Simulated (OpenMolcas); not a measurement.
# B2 (SMILES B#B), step by step

Aim: a single-point energy (ROHF/3-21G), then the energy (CASSCF(6,8)/3-21G), then a single-point energy (CASPT2(6,8)/3-21G), then a single-point energy, then the energy (SC-NEVPT2(6,8)/3-21G), then the energy, then a single-point energy (MC-PDFT[tPBE](6,8)/3-21G) of B2. 

Program for the calculation: OpenMolcas 26.06.

### Step 1. The structure to begin with

B2 has 2 atoms, charge 0, and is taken as a triplet. SMILES: `B#B`. The B1–B2 distance was set to 3.513 Å, away from the relaxed value.

### Step 2. A single-point energy at ROHF/3-21G (run 1)

Input file step1.inp:

```
&GATEWAY
BasLib=$CurrDir
BasisSet
B.3-21G....
B1 0.000000 0.000000 -2.107680 angstrom
B2 0.000000 0.000000 1.405120 angstrom
End of Basis
&SEWARD
&SCF
UHF
Spin=3
PrOrbitals=1 1
&RASSCF
FileOrb=$Project.UnaOrb
Spin=3
Nactel=2 0 0
Inactive=4
Ras2=2
OutOrbitals=Canonical
OrbListing=Nothing
```

The basis set 3-21G is read from a file made from the Basis Set Exchange's data (not shown).

Command:

```bash
$ export MOLCAS_MEM=1860
$ pymolcas step1.inp > step1.log
```

Output:

```text
--- Start Module: gateway ---
[...]
--- Stop Module: gateway /rc=_RC_ALL_IS_WELL_ ---
[...]
      Basis functions           18
[...]
--- Start Module: scf ---
[...]
       Convergence after  20 Iterations
[...]
::    Total SCF energy                                -48.7139553160
[...]
      Total spin, S                                     1.0125123296
[...]
--- Stop Module: scf /rc=_RC_ALL_IS_WELL_ ---
[...]
--- Start Module: rasscf ---
[...]
      Number of active orbitals                  2
[...]
      Spin quantum number                      1.0
[...]
      Active orbitals                            2
[...]
      Number of CSFs                             1
[...]
      Number of root(s) required                 1
[...]
      Convergence after  9 iterations
[...]
      printout of CI-coefficients larger than  0.05 for root  1
      energy=     -48.711034
      conf/sym  11     Coeff  Weight
             1  uu   1.00000 1.00000
      Natural orbitals and occupation numbers for root  1
      sym 1:   1.000000   1.000000
      ************************************************************************************************************************
      *                                                    Final results                                                     *
[...]
::    RASSCF root number  1 Total energy:    -48.71103395
[...]
      Total electronic charge=   10.000000
      Total            charge=   -0.000000
[...]
      Dipole Moment (debye):
      Origin of the operator (angstrom)=    0.0000    0.0000   -0.3513
                   X= -7.8389E-14               Y=  1.1720E-13               Z= -2.3148E-10           Total=  2.3148E-10
      Quadrupole Moment (debye*angstrom):
[...]
--- Stop Module: rasscf /rc=_RC_ALL_IS_WELL_ ---
[...]
```

Wall time 6.3 s (1 thread of AMD EPYC 7R43 (Zen 3), shared host); peak memory 0.36 GiB.

### Step 3. The energy at CASSCF(6,8)/3-21G (run 2)

Input file step2.input:

```
&gateway
baslib=$CurrDir
basisset
B.3-21G....
B1 0.000000 0.000000 -2.107680 angstrom
B2 0.000000 0.000000 1.405120 angstrom
End of Basis
&seward
&rasscf
fileorb=$CurrDir/step1.RasOrb
spin=3
nactel=6 0 0
inactive=2
ras2=8
orblisting=Nothing
orbappear=Compact
```

The basis set 3-21G is read from a file made from the Basis Set Exchange's data (not shown).

Command:

```bash
$ export MOLCAS_MEM=1860
$ pymolcas step2.input > step2.log
```

Output:

```text
--- Start Module: gateway ---
[...]
--- Stop Module: gateway /rc=_RC_ALL_IS_WELL_ ---
--- Start Module: seward ---
[...]
      Basis functions           18
--- Stop Module: seward /rc=_RC_ALL_IS_WELL_ ---
[...]
--- Start Module: rasscf ---
[...]
      Number of active orbitals                  8
[...]
      Spin quantum number                      1.0
[...]
      Active orbitals                            8
[...]
      Number of CSFs                          1512
[...]
      Number of root(s) required                 1
[...]
      Convergence after  8 iterations
[...]
      printout of CI-coefficients larger than  0.05 for root  1
      energy=     -48.848709
      conf/sym  11111111     Coeff  Weight
             1  22uu0000   0.78713 0.61957
            38  ud2u000u   0.08769 0.00769
            67  udu2u000   0.09147 0.00837
            90  2200u00u   0.52612 0.27681
           303  20uu2000  -0.06980 0.00487
           306  20uu0200  -0.06943 0.00482
[...]
      Natural orbitals and occupation numbers for root  1
      sym 1:   1.899987   1.889815   0.712576   0.710486   0.341173   0.054622   0.053331   0.338010
      ************************************************************************************************************************
      *                                                    Final results                                                     *
[...]
::    RASSCF root number  1 Total energy:    -48.84870949
[...]
      Total electronic charge=   10.000000
      Total            charge=   -0.000000
[...]
      Dipole Moment (debye):
      Origin of the operator (angstrom)=    0.0000    0.0000   -0.3513
                   X= -1.5628E-13               Y=  3.0396E-13               Z= -1.0096E-10           Total=  1.0096E-10
      Quadrupole Moment (debye*angstrom):
[...]
--- Stop Module: rasscf /rc=_RC_ALL_IS_WELL_ ---
[...]
```

Wall time 4.5 s (1 thread of AMD EPYC 7R43 (Zen 3), shared host); peak memory 0.37 GiB.

### Step 4. A single-point energy at CASPT2(6,8)/3-21G (run 3)

Input file step3.input:

```
* B2 CASPT2
>>> EXPORT MOLCAS_PRINT=2
&GATEWAY
BASLIB=$CurrDir
BASISSET
B.3-21G....
B1 0.000000 0.000000 -2.107680 angstrom
B2 0.000000 0.000000 1.405120 angstrom
End of Basis
&SEWARD
&RASSCF
FILEORB=$CurrDir/step2.RasOrb
SPIN=3
NACTEL=6 0 0
INACTIVE=2
RAS2=8
ORBLISTING=Nothing
ORBAPPEAR=Compact
&CASPT2
IPEA=0.25
IMAGINARY=0.1
FROZEN=2
```

The basis set 3-21G is read from a file made from the Basis Set Exchange's data (not shown).

Command:

```bash
$ export MOLCAS_MEM=1860
$ pymolcas step3.input > step3.log
```

Output:

```text
--- Start Module: gateway ---
[...]
--- Stop Module: gateway /rc=_RC_ALL_IS_WELL_ ---
[...]
      Basis functions           18
[...]
--- Start Module: rasscf ---
[...]
      Number of active orbitals                  8
[...]
      Spin quantum number                      1.0
[...]
      Active orbitals                            8
[...]
      Number of CSFs                          1512
[...]
      Number of root(s) required                 1
[...]
      Convergence after  6 iterations
[...]
      printout of CI-coefficients larger than  0.05 for root  1
      energy=     -48.848709
      conf/sym  11111111     Coeff  Weight
             1  22uu0000   0.78715 0.61960
            38  ud2u000u   0.08769 0.00769
            67  udu2u000   0.09148 0.00837
            90  2200u00u   0.52610 0.27678
           303  20uu2000  -0.06981 0.00487
           306  20uu0200  -0.06943 0.00482
[...]
      Natural orbitals and occupation numbers for root  1
      sym 1:   1.899992   1.889819   0.712612   0.710524   0.341138   0.054615   0.053326   0.337974
      ************************************************************************************************************************
      *                                                    Final results                                                     *
[...]
::    RASSCF root number  1 Total energy:    -48.84870949
[...]
      Total electronic charge=   10.000000
      Total            charge=   -0.000000
[...]
      Dipole Moment (debye):
      Origin of the operator (angstrom)=    0.0000    0.0000   -0.3513
                   X= -1.5032E-13               Y=  2.9178E-13               Z= -2.4057E-11           Total=  2.4059E-11
      Quadrupole Moment (debye*angstrom):
[...]
--- Stop Module: rasscf /rc=_RC_ALL_IS_WELL_ ---
[...]
--- Start Module: caspt2 ---
[...]
 ###    WARNING: User changed nr of frozen orbitals.                         ###
 ###############################################################################
[...]
      E2 (Variational):          -0.0145015691
      Total energy:             -48.8632110547
[...]
      Reference weight:           0.99275
[...]
::    CASPT2 Root  1     Total energy:    -48.86321105
[...]
--- Stop Module: caspt2 /rc=_RC_ALL_IS_WELL_ ---
[...]
```

It took 5.4 s on 1 thread of AMD EPYC 7R43 (Zen 3), shared host; peak memory 0.36 GiB.

### Step 5. The energy at CASPT2[IPEA 0](6,8)/3-21G (run 4)

Input file step4.inp:

```
* B2 CASPT2
&gateway
baslib=$CurrDir
basisset
B.3-21G....
B1 0.000000 0.000000 -2.107680 angstrom
B2 0.000000 0.000000 1.405120 angstrom
End of Basis
&seward
&rasscf
fileorb=$CurrDir/step2.RasOrb
spin=3
nactel=6 0 0
inactive=2
ras2=8
orblisting=Nothing
orbappear=Compact
&caspt2
ipea=0
imaginary=0.1
frozen=2
```

The basis set 3-21G is read from a file made from the Basis Set Exchange's data (not shown).

Command:

```bash
$ export MOLCAS_MEM=1860
$ pymolcas step4.inp > step4.log
```

Output:

```text
--- Start Module: gateway ---
[...]
--- Stop Module: gateway /rc=_RC_ALL_IS_WELL_ ---
[...]
      Basis functions           18
[...]
--- Start Module: rasscf ---
[...]
      Number of active orbitals                  8
[...]
      Spin quantum number                      1.0
[...]
      Active orbitals                            8
[...]
      Number of CSFs                          1512
[...]
      Number of root(s) required                 1
[...]
      Convergence after  6 iterations
[...]
      printout of CI-coefficients larger than  0.05 for root  1
      energy=     -48.848709
      conf/sym  11111111     Coeff  Weight
             1  22uu0000   0.78715 0.61960
            38  ud2u000u   0.08769 0.00769
            67  udu2u000   0.09148 0.00837
            90  2200u00u   0.52610 0.27678
           303  20uu2000  -0.06981 0.00487
           306  20uu0200  -0.06943 0.00482
[...]
      Natural orbitals and occupation numbers for root  1
      sym 1:   1.899992   1.889819   0.712612   0.710524   0.341138   0.054615   0.053326   0.337974
      ************************************************************************************************************************
      *                                                    Final results                                                     *
[...]
::    RASSCF root number  1 Total energy:    -48.84870949
[...]
      Total electronic charge=   10.000000
      Total            charge=   -0.000000
[...]
      Dipole Moment (debye):
      Origin of the operator (angstrom)=    0.0000    0.0000   -0.3513
                   X= -1.5032E-13               Y=  2.9178E-13               Z= -2.4057E-11           Total=  2.4059E-11
      Quadrupole Moment (debye*angstrom):
[...]
--- Stop Module: rasscf /rc=_RC_ALL_IS_WELL_ ---
[...]
--- Start Module: caspt2 ---
[...]
 ###    WARNING: User changed nr of frozen orbitals.                         ###
 ###############################################################################
[...]
      E2 (Variational):          -0.0158639029
      Total energy:             -48.8645733885
[...]
      Reference weight:           0.99125
[...]
::    CASPT2 Root  1     Total energy:    -48.86457339
[...]
--- Stop Module: caspt2 /rc=_RC_ALL_IS_WELL_ ---
[...]
```

It took 6 s on 1 thread of AMD EPYC 7R43 (Zen 3), shared host; peak memory 0.36 GiB.

### Step 6. The energy at SC-NEVPT2(6,8)/3-21G (run 5)

Input file step5.inp:

```
* B2 NEVPT2

&GATEWAY
 BasLib
 $CurrDir
 BasisSet
 B.3-21G....
 B1 0.000000 0.000000 -2.107680 angstrom
 B2 0.000000 0.000000 1.405120 angstrom
 End of Basis

&SEWARD

&RASSCF
 FileOrb
 $CurrDir/step2.RasOrb
 Spin
 3
 Nactel
 6 0 0
 Inactive
 2
 Ras2
 8
 OrbListing
 Nothing
 OrbAppear
 Compact

&CASPT2
 SC-NEVPT2
 Frozen
 2
```

The basis set 3-21G is read from a file made from the Basis Set Exchange's data (not shown).

Command:

```bash
$ export MOLCAS_MEM=1860
$ pymolcas step5.inp > step5.log
```

Output:

```text
--- Start Module: gateway ---
[...]
--- Stop Module: gateway /rc=_RC_ALL_IS_WELL_ ---
[...]
      Basis functions           18
[...]
--- Start Module: rasscf ---
[...]
      Number of active orbitals                  8
[...]
      Spin quantum number                      1.0
[...]
      Active orbitals                            8
[...]
      Number of CSFs                          1512
[...]
      Number of root(s) required                 1
[...]
      Convergence after  6 iterations
[...]
      printout of CI-coefficients larger than  0.05 for root  1
      energy=     -48.848709
      conf/sym  11111111     Coeff  Weight
             1  22uu0000   0.78715 0.61960
            38  ud2u000u   0.08769 0.00769
            67  udu2u000   0.09148 0.00837
            90  2200u00u   0.52610 0.27678
           303  20uu2000  -0.06981 0.00487
           306  20uu0200  -0.06943 0.00482
[...]
      Natural orbitals and occupation numbers for root  1
      sym 1:   1.899992   1.889819   0.712612   0.710524   0.341138   0.054615   0.053326   0.337974
      ************************************************************************************************************************
      *                                                    Final results                                                     *
[...]
::    RASSCF root number  1 Total energy:    -48.84870949
[...]
      Total electronic charge=   10.000000
      Total            charge=   -0.000000
[...]
      Dipole Moment (debye):
      Origin of the operator (angstrom)=    0.0000    0.0000   -0.3513
                   X= -1.5032E-13               Y=  2.9178E-13               Z= -2.4057E-11           Total=  2.4059E-11
      Quadrupole Moment (debye*angstrom):
[...]
--- Stop Module: rasscf /rc=_RC_ALL_IS_WELL_ ---
[...]
--- Start Module: caspt2 ---
[...]
 ###    WARNING: User changed nr of frozen orbitals.                         ###
 ###############################################################################
[...]
      E2 (Variational):          -0.0126040232
[...]
      E2 (Variational):          -0.0125093194
      Total energy:             -48.8612188050
[...]
      Reference weight:           0.99437
[...]
::    SC-NEVPT2 Root  1     Total energy:    -48.86121880
[...]
--- Stop Module: caspt2 /rc=_RC_ALL_IS_WELL_ ---
[...]
```

Wall time 7.2 s (1 thread of AMD EPYC 7R43 (Zen 3), shared host); peak memory 0.37 GiB.

### Step 7. The energy at PC-NEVPT2(6,8)/3-21G (run 6)

Input file step6.input:

```
&gateway
 baslib=$CurrDir
 basisset
 B.3-21G....
 B1 0.000000 0.000000 -2.107680 angstrom
 B2 0.000000 0.000000 1.405120 angstrom
 End of Basis

&seward

&rasscf
 fileorb=$CurrDir/step2.RasOrb
 spin=3
 nactel=6 0 0
 inactive=2
 ras2=8
 orblisting=Nothing
 orbappear=Compact

&caspt2
 pc-nevpt2
 frozen=2
```

The basis set 3-21G is read from a file made from the Basis Set Exchange's data (not shown).

Command:

```bash
$ export MOLCAS_MEM=1860
$ pymolcas step6.input > step6.log
```

Output:

```text
--- Start Module: gateway ---
[...]
--- Stop Module: gateway /rc=_RC_ALL_IS_WELL_ ---
[...]
      Basis functions           18
[...]
--- Start Module: rasscf ---
[...]
      Number of active orbitals                  8
[...]
      Spin quantum number                      1.0
[...]
      Active orbitals                            8
[...]
      Number of CSFs                          1512
[...]
      Number of root(s) required                 1
[...]
      Convergence after  6 iterations
[...]
      printout of CI-coefficients larger than  0.05 for root  1
      energy=     -48.848709
      conf/sym  11111111     Coeff  Weight
             1  22uu0000   0.78715 0.61960
            38  ud2u000u   0.08769 0.00769
            67  udu2u000   0.09148 0.00837
            90  2200u00u   0.52610 0.27678
           303  20uu2000  -0.06981 0.00487
           306  20uu0200  -0.06943 0.00482
[...]
      Natural orbitals and occupation numbers for root  1
      sym 1:   1.899992   1.889819   0.712612   0.710524   0.341138   0.054615   0.053326   0.337974
      ************************************************************************************************************************
      *                                                    Final results                                                     *
[...]
::    RASSCF root number  1 Total energy:    -48.84870949
[...]
      Total electronic charge=   10.000000
      Total            charge=   -0.000000
[...]
      Dipole Moment (debye):
      Origin of the operator (angstrom)=    0.0000    0.0000   -0.3513
                   X= -1.5032E-13               Y=  2.9178E-13               Z= -2.4057E-11           Total=  2.4059E-11
      Quadrupole Moment (debye*angstrom):
[...]
--- Stop Module: rasscf /rc=_RC_ALL_IS_WELL_ ---
[...]
--- Start Module: caspt2 ---
[...]
 ###    WARNING: User changed nr of frozen orbitals.                         ###
 ###############################################################################
[...]
      E2 (Variational):          -0.0126040232
[...]
      E2 (Variational):          -0.0125093194
      Total energy:             -48.8612188050
[...]
      Reference weight:           0.99437
[...]
::    PC-NEVPT2 Root  1     Total energy:    -48.86131351
[...]
--- Stop Module: caspt2 /rc=_RC_ALL_IS_WELL_ ---
[...]
```

Wall time 7.5 s (1 thread of AMD EPYC 7R43 (Zen 3), shared host); peak memory 0.36 GiB.

### Step 8. The energy at MC-PDFT[tPBE](6,8)/3-21G (run 7)

Input file step7.inp:

```
&GATEWAY
BasLib=$CurrDir
BasisSet
B.3-21G....
B1 0.000000 0.000000 -2.107680 angstrom
B2 0.000000 0.000000 1.405120 angstrom
End of Basis
&SEWARD
&RASSCF
FileOrb=$CurrDir/step2.RasOrb
Spin=3
Nactel=6 0 0
Inactive=2
Ras2=8
OrbListing=Nothing
OrbAppear=Compact
&MCPDFT
KSDFT=T:PBE
```

The basis set 3-21G is read from a file made from the Basis Set Exchange's data (not shown).

Command:

```bash
$ export MOLCAS_MEM=1860
$ pymolcas step7.inp > step7.log
```

Output:

```text
--- Start Module: gateway ---
[...]
--- Stop Module: gateway /rc=_RC_ALL_IS_WELL_ ---
[...]
      Basis functions           18
[...]
--- Start Module: rasscf ---
[...]
      Number of active orbitals                  8
[...]
      Spin quantum number                      1.0
[...]
      Active orbitals                            8
[...]
      Number of CSFs                          1512
[...]
      Number of root(s) required                 1
[...]
      Convergence after  6 iterations
[...]
      printout of CI-coefficients larger than  0.05 for root  1
      energy=     -48.848709
      conf/sym  11111111     Coeff  Weight
             1  22uu0000   0.78715 0.61960
            38  ud2u000u   0.08769 0.00769
            67  udu2u000   0.09148 0.00837
            90  2200u00u   0.52610 0.27678
           303  20uu2000  -0.06981 0.00487
           306  20uu0200  -0.06943 0.00482
[...]
      Natural orbitals and occupation numbers for root  1
      sym 1:   1.899992   1.889819   0.712612   0.710524   0.341138   0.054615   0.053326   0.337974
      ************************************************************************************************************************
      *                                                    Final results                                                     *
[...]
::    RASSCF root number  1 Total energy:    -48.84870949
[...]
      Total electronic charge=   10.000000
      Total            charge=   -0.000000
[...]
      Dipole Moment (debye):
      Origin of the operator (angstrom)=    0.0000    0.0000   -0.3513
                   X= -1.5032E-13               Y=  2.9178E-13               Z= -2.4057E-11           Total=  2.4059E-11
      Quadrupole Moment (debye*angstrom):
[...]
--- Stop Module: rasscf /rc=_RC_ALL_IS_WELL_ ---
[...]
--- Start Module: mcpdft ---
[...]
 ###    WARNING: Deprecation warning: KSDF should be replaced                ###
 ###    with FUNC keyword                                                    ###
 ###############################################################################
[...]
::    MCPDFT root number  1 Total energy:    -48.93643292
--- Stop Module: mcpdft /rc=_RC_ALL_IS_WELL_ ---
[...]
```

It took 5.4 s on 1 thread of AMD EPYC 7R43 (Zen 3), shared host; peak memory 0.36 GiB.

### Step 9. Outcome

```
                                                        quantity         value
                                 run 1, ROHF/3-21G: total energy  -48.71103 Eh
                                run 1, ROHF/3-21G: dipole moment        0.00 D
                          run 2, CASSCF(6,8)/3-21G: total energy  -48.84871 Eh
        run 2, CASSCF(6,8)/3-21G: dipole moment (CASSCF density)        0.00 D
                          run 3, CASPT2(6,8)/3-21G: total energy  -48.86321 Eh
        run 3, CASPT2(6,8)/3-21G: dipole moment (CASSCF density)        0.00 D
                  run 4, CASPT2[IPEA 0](6,8)/3-21G: total energy  -48.86457 Eh
run 4, CASPT2[IPEA 0](6,8)/3-21G: dipole moment (CASSCF density)        0.00 D
                       run 5, SC-NEVPT2(6,8)/3-21G: total energy  -48.86122 Eh
     run 5, SC-NEVPT2(6,8)/3-21G: dipole moment (CASSCF density)        0.00 D
                       run 6, PC-NEVPT2(6,8)/3-21G: total energy  -48.86131 Eh
     run 6, PC-NEVPT2(6,8)/3-21G: dipole moment (CASSCF density)        0.00 D
                   run 7, MC-PDFT[tPBE](6,8)/3-21G: total energy  -48.93643 Eh
 run 7, MC-PDFT[tPBE](6,8)/3-21G: dipole moment (CASSCF density)        0.00 D
```
